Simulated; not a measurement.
AlF₂H (`[F][AlH][F]`). Total charge 0; spin multiplicity 1.

Z-matrix (Å, degrees):
```
Al
F 1 1.639
F 1 1.639 2 118.0
H 1 1.559 2 121.0 3 -180.0
```

**Question.** What are the harmonic wavenumbers in cm⁻¹ at PBE0-D4/def2-TZVP (finite differences of forces, unscaled)? (An estimate is asked.)

**Answer.** The calculation gave: 261, 491, 651, 783, 932, 2032.

**Question.** Is this a minimum?

**Answer.** Yes, all 6 modes are real.

**Question.** Give the ideal-gas thermochemistry at 298.15 K and 1 bar (rigid rotor, harmonic oscillator; point group C2v, symmetry number 2).

**Answer.** Zero-point energy 30.8 kJ/mol; H(298) − E = 43.3 kJ/mol; entropy 264.7 J/(mol·K), of which translation 161.1, rotation 90.8, vibration 12.8; G(298) − E = -35.7 kJ/mol.

**Question.** Rotational constants (cm⁻¹)?

**Answer.** 1.092, 0.2249, 0.1865.

Wall-clock times of runs on this molecule (4 atoms): PBE0-D4/def2-TZVP relaxation, 9.5 s; PBE0-D4/def2-TZVP vibrational analysis, 21 s. They ran on 2 threads (processor not recorded). The program was a development build.
